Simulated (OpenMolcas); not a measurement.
# C2H5O (SMILES CC[O]): a chain of runs

Wanted: the energy (UHF/ANO-L-MB), then the energy (CASSCF(3,3)/ANO-L-VDZP), then the energy (CASPT2(3,3)/ANO-L-VDZP) of C2H5O. 

The calculation is run with OpenMolcas 26.06.

### Step 1. Starting point

C2H5O has 8 atoms, charge 0, and is taken as a doublet. As SMILES, `CC[O]`. The coordinates come from a PBE0-D4/def2-TZVP relaxation.

Bond lengths: C1–C2 1.515 Å, C2–O3 1.356 Å, C1–H4 1.093 Å, C1–H5 1.092 Å, C1–H6 1.092 Å, C2–H7 1.108 Å, C2–H8 1.108 Å. Some angles: C1–C2–O3 115.9°, C1–C2–H7 111.7°, C1–C2–H8 111.7°, O3–C2–H7 107.2°, O3–C2–H8 107.0°, C2–C1–H4 110.8°, C2–C1–H5 110.5°, C2–C1–H6 110.5°, H7–C2–H8 102.4°, H4–C1–H5 108.4°.

### Step 2. The energy at UHF/ANO-L-MB (run 1)

Input file step1.input:

```
&GATEWAY
  COORD
  8
  bohr
  C     -0.84810908     1.12268629    -0.49983256
  C      0.74228442    -1.05938047     0.45315632
  O      3.16812585    -0.49775386     1.05824663
  H     -2.76788185     0.49756489    -0.93579238
  H     -0.02059801     1.92468606    -2.21097957
  H     -0.95582347     2.61197945     0.92350916
  H      0.79784237    -2.63560103    -0.92407607
  H     -0.11584021    -1.96399236     2.13557949
  BASIS=ANO-L-MB
  GROUP=NoSym

&SEWARD

&SCF
  UHF
  SPIN=2
  PRORBITALS=0
```

The run is started by

```
$ export MOLCAS_MEM=1860
$ pymolcas step1.input > step1.log
```

Output:

```text
--- Start Module: gateway ---
[...]
--- Stop Module: gateway /rc=_RC_ALL_IS_WELL_ ---
--- Start Module: seward ---
[...]
      Basis functions           20
--- Stop Module: seward /rc=_RC_ALL_IS_WELL_ ---
[...]
--- Start Module: scf ---
[...]
       Convergence after  16 Iterations
[...]
::    Total SCF energy                               -153.2133291115
[...]
      Total spin, S                                     0.5022383133
[...]
      Total electronic charge=   25.000000
      Total            charge=   -0.000000
[...]
      Dipole Moment (debye):
      Origin of the operator (angstrom)=    0.5443   -0.0795    0.1803
                   X= -1.5986E+00               Y= -5.0718E-01               Z= -3.6653E-01           Total=  1.7167E+00
      Quadrupole Moment (debye*angstrom):
[...]
--- Stop Module: scf /rc=_RC_ALL_IS_WELL_ ---
[...]
```

Wall time 2.4 s (1 thread of Arm Neoverse V1, shared host); peak memory 0.37 GiB.

### Step 3. A single-point energy at CASSCF(3,3)/ANO-L-VDZP (RICD fitting) (run 2)

Input file step2.input:

```
* C2H5O CASSCF

&GATEWAY
 Coord
 8
 bohr
 C     -0.84810908     1.12268629    -0.49983256
 C      0.74228442    -1.05938047     0.45315632
 O      3.16812585    -0.49775386     1.05824663
 H     -2.76788185     0.49756489    -0.93579238
 H     -0.02059801     1.92468606    -2.21097957
 H     -0.95582347     2.61197945     0.92350916
 H      0.79784237    -2.63560103    -0.92407607
 H     -0.11584021    -1.96399236     2.13557949
 Basis=ANO-L-MB
 Group=NoSym

&SEWARD

&RASSCF
 FileOrb=$CurrDir/step1.UnaOrb
 Spin=2
 Nactel=3 0 0
 Inactive=11
 Ras2=3
 OrbListing=Nothing
>>> COPY $Project.RunFile RUNFIL1
>>> COPY $Project.RasOrb INPORB

&GATEWAY
 Coord
 8
 bohr
 C     -0.84810908     1.12268629    -0.49983256
 C      0.74228442    -1.05938047     0.45315632
 O      3.16812585    -0.49775386     1.05824663
 H     -2.76788185     0.49756489    -0.93579238
 H     -0.02059801     1.92468606    -2.21097957
 H     -0.95582347     2.61197945     0.92350916
 H      0.79784237    -2.63560103    -0.92407607
 H     -0.11584021    -1.96399236     2.13557949
 Basis=ANO-L-VDZP
 Group=NoSym
 RICD

&SEWARD
>>> COPY $Project.RunFile RUNFIL2

&EXPBAS

&RASSCF
 FileOrb=$Project.ExpOrb
 Spin=2
 Nactel=3 0 0
 Inactive=11
 Ras2=3
 OrbListing=Nothing
 OrbAppear=Compact
```

The run is started by

```
$ export MOLCAS_MEM=1860
$ pymolcas step2.input > step2.log
```

Output:

```text
--- Start Module: gateway ---
[...]
--- Stop Module: gateway /rc=_RC_ALL_IS_WELL_ ---
[...]
      Basis functions           20
[...]
      Number of active orbitals                  3
[...]
      Spin quantum number                      0.5
[...]
      Active orbitals                            3
[...]
      Number of CSFs                             8
[...]
      Number of root(s) required                 1
[...]
      Convergence after 10 iterations
[...]
      printout of CI-coefficients larger than  0.05 for root  1
      energy=    -153.228818
      conf/sym  111     Coeff  Weight
             1  2u0   0.99458 0.98919
             8  0u2   0.09392 0.00882
      Natural orbitals and occupation numbers for root  1
      sym 1:   1.980366   1.000000   0.019634
      ************************************************************************************************************************
      *                                                    Final results                                                     *
[...]
::    RASSCF root number  1 Total energy:   -153.22881765
[...]
      Basis functions           67
[...]
--- Start Module: expbas ---
[...]
--- Stop Module: expbas /rc=_RC_ALL_IS_WELL_ ---
--- Start Module: rasscf ---
[...]
      Convergence after 16 iterations
[...]
      Natural orbitals and occupation numbers for root  1
      sym 1:   1.980279   1.000000   0.019721
      ************************************************************************************************************************
      *                                                    Final results                                                     *
[...]
::    RASSCF root number  1 Total energy:   -153.52807283
[...]
      Total electronic charge=   25.000000
      Total            charge=   -0.000000
[...]
      Dipole Moment (debye):
      Origin of the operator (angstrom)=    0.5443   -0.0795    0.1803
                   X= -1.8481E+00               Y= -3.7480E-01               Z= -4.7140E-01           Total=  1.9437E+00
      Quadrupole Moment (debye*angstrom):
[...]
--- Stop Module: rasscf /rc=_RC_ALL_IS_WELL_ ---
[...]
```

Wall time 6.3 s (1 thread of Arm Neoverse V1, shared host); peak memory 0.37 GiB.

### Step 4. A single-point energy at CASPT2(3,3)/ANO-L-VDZP (RICD fitting, ipea shift 0.25 Eh, pt2 variant SS) (run 3)

Input file step3.inp:

```
* C2H5O CASPT2

&gateway
 coord
 8
 bohr
 C     -0.84810908     1.12268629    -0.49983256
 C      0.74228442    -1.05938047     0.45315632
 O      3.16812585    -0.49775386     1.05824663
 H     -2.76788185     0.49756489    -0.93579238
 H     -0.02059801     1.92468606    -2.21097957
 H     -0.95582347     2.61197945     0.92350916
 H      0.79784237    -2.63560103    -0.92407607
 H     -0.11584021    -1.96399236     2.13557949
 basis=ANO-L-VDZP
 group=NoSym
 ricd

&seward

&rasscf
 fileorb=$CurrDir/step2.RasOrb
 spin=2
 nactel=3 0 0
 inactive=11
 ras2=3
 orblisting=Nothing
 orbappear=Compact

&caspt2
 imaginary=0.2
```

The run is started by

```
$ export MOLCAS_MEM=1860
$ pymolcas step3.inp > step3.log
```

Output:

```text
--- Start Module: gateway ---
[...]
--- Stop Module: gateway /rc=_RC_ALL_IS_WELL_ ---
[...]
      Basis functions           67
[...]
--- Start Module: rasscf ---
[...]
      Number of active orbitals                  3
[...]
      Spin quantum number                      0.5
[...]
      Active orbitals                            3
[...]
      Number of CSFs                             8
[...]
      Number of root(s) required                 1
[...]
      Convergence after  4 iterations
[...]
      printout of CI-coefficients larger than  0.05 for root  1
      energy=    -153.528073
      conf/sym  111     Coeff  Weight
             1  2u0   0.99468 0.98940
             8  0u2   0.09549 0.00912
      Natural orbitals and occupation numbers for root  1
      sym 1:   1.980278   1.000000   0.019722
      ************************************************************************************************************************
      *                                                    Final results                                                     *
[...]
::    RASSCF root number  1 Total energy:   -153.52807283
[...]
      Total electronic charge=   25.000000
      Total            charge=   -0.000000
[...]
      Dipole Moment (debye):
      Origin of the operator (angstrom)=    0.5443   -0.0795    0.1803
                   X= -1.8481E+00               Y= -3.7479E-01               Z= -4.7140E-01           Total=  1.9438E+00
      Quadrupole Moment (debye*angstrom):
[...]
--- Stop Module: rasscf /rc=_RC_ALL_IS_WELL_ ---
[...]
--- Start Module: caspt2 ---
[...]
      E2 (Variational):          -0.4137112915
      Total energy:            -153.9417841214
[...]
      Reference weight:           0.88334
[...]
::    CASPT2 Root  1     Total energy:   -153.94178412
[...]
--- Stop Module: caspt2 /rc=_RC_ALL_IS_WELL_ ---
[...]
```

Run time: 3.9 s. Hardware: 1 thread of Arm Neoverse V1, shared host; peak memory 0.083 GiB.

### Step 5. Summary of results

| quantity | value |
| --- | --- |
| run 1, UHF/ANO-L-MB: total energy | -153.21333 Eh |
| run 1, UHF/ANO-L-MB: dipole moment | 1.72 D |
| run 1, UHF/ANO-L-MB: HOMO energy (highest over α and β) | -13.26 eV |
| run 1, UHF/ANO-L-MB: LUMO energy (lowest over α and β) | 3.74 eV |
| run 1, UHF/ANO-L-MB: ⟨S²⟩ | 0.754 |
| run 2, CASSCF(3,3)/ANO-L-VDZP: total energy | -153.52807 Eh |
| run 2, CASSCF(3,3)/ANO-L-VDZP: dipole moment (CASSCF density) | 1.94 D |
| run 3, CASPT2(3,3)/ANO-L-VDZP: total energy | -153.94178 Eh |
| run 3, CASPT2(3,3)/ANO-L-VDZP: dipole moment (CASSCF density) | 1.94 D |

**Reading.** Mulliken charges (run 1, UHF/ANO-L-MB) run from -0.69 on C1 to +0.24 on H8; they depend strongly on the basis. Mulliken charges (run 2, CASSCF(3,3)/ANO-L-VDZP) run from -0.21 on O3 to +0.19 on C2; they depend strongly on the basis. Mulliken charges (run 3, CASPT2(3,3)/ANO-L-VDZP) of the CASSCF density run from -0.21 on O3 to +0.19 on C2; they depend strongly on the basis.
